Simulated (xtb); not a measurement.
xtb input:

```bash
xtb mol.xyz --gfn 2 --ohess tight --chrg 0 --uhf 2
```
mol.xyz:
```
4

B      0.02763413     0.01835922    -0.01591452
Cl     1.61469955    -0.21870306    -0.47032300
Cl    -0.59181550    -0.69682463     1.45833379
Cl    -1.04774000     0.94597213    -1.02409630
```

What final total energy does it print?

-14.81865 Eh (GFN2-xTB).
